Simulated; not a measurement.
Input file:

```yaml
crystal:
  periodic: [false, false, false]
  atoms:
    - {symbol: C, position_ang: [0.000000, 0.000000, 0.069728]}
    - {symbol: H, position_ang: [0.000000, 0.683459, -0.880307]}
    - {symbol: H, position_ang: [0.000000, 0.000000, 0.929728]}
    - {symbol: H, position_ang: [0.000000, -0.683459, -0.880307]}
basis:
  gaussian: {orbitals: cc-pVDZ}
total_charge: 1
magnetization: {spin_polarized: true, initial_magnetization: 2}
hamiltonian: {xc: {name: PBE}}
correlation: {method: rpa, electrons: outside_noble_gas}
```

```sh
$ dft run in.yaml --threads 1 --pin off --events-out ev --progress --plain --max-ram 2393MiB
```

(1) Roughly how long does this take on 1 thread of Intel Xeon Platinum 8488C, shared host, and how much host memory?

```
260 factors; integrals over basis functions are off by at most 1.7e-3 eV
mean field evaluation 1: about -1062.2481 eV, gradient 3.0e1 eV
mean field evaluation 2: about -1062.2476 eV, gradient 3.0e1 eV
mean field evaluation 4: about -1067.2868 eV, gradient 7.6e-1 eV
mean field evaluation 8: about -1067.2911 eV, gradient 5.6e-3 eV
mean field -1067.29105793 eV, -39.2222229430 hartree, gradient 6.2e-6 eV, S^2 2.004440; 0 other end points of the search recorded, 0 dependent functions left out
1 core orbitals not correlated: weight in the atoms' cores, before any rotation towards them, 1.000 or more for the frozen orbitals, at most 0.000 for the correlated occupied ones
reference -1062.42357807 eV, -39.0433463574 hartree; 4, 2 occupied and 24, 26 virtual orbitals, 260 factors
Total energy: -1067.81979771 eV, -39.2416537717 hartree
```

Results:

(1) 0.54 s wall and 0.09 GiB.
